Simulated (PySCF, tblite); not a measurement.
Isomers of C3H10N2, one GFN2-xTB conformer each. Single-point energies are computed at PBE0/pcSseg-1 (PySCF, gas phase, no added dispersion term), electronic only.

Question: Rank them by PBE0/pcSseg-1 energy, lowest first (kJ/mol).
A. `[CH3:1][CH:2]([CH3:3])[NH:4][NH2:5]` with C1–C2–N4–N5 176°, C2–N4–N5–H -176° and -63°
B. `[CH3:1][NH:2][N:3]([CH3:4])[CH3:5]` with C1–N2–N3–C4 -84° (trimethylhydrazine)

Answer: A (0.0), B (26.7).

GFN2-xTB itself gives, in the same order: 21.3, 0.0. GFN2-xTB puts CNN(C)C lowest instead.

Question: Which frontier levels, dipoles and rotational constants go with these structures?

Answer: 
```
 SMILES  HOMO (eV, PBE0/pcSseg-1)  LUMO (eV)  dipole (D)     A, B, C (MHz)
CC(C)NN                     -5.46       1.54        0.32  7722, 3635, 2762
CNN(C)C                     -6.36       1.43        1.31  8118, 3803, 2921
```

Question: What happens when harmonic zero-point energies from GFN2-xTB frequencies are added?

Answer: 
| SMILES | ZPE (kJ/mol) | electronic (kJ/mol) | with ZPE (kJ/mol) |
| --- | --- | --- | --- |
| CC(C)NN | 354.4 | 0.0 | 0.0 |
| CNN(C)C | 349.8 | 26.7 | 22.1 |

The zero-point energies span 4.6 kJ/mol. The order is unchanged.

Wall time of the runs with 15 atoms in the input, where recorded: PBE0/pcSseg-1 NMR shielding in PySCF (2 runs), 27 to 33 s each. They ran on one thread of Arm Neoverse N1 (where recorded). Each time covers all that its run computed. Some hosts were shared with other jobs.
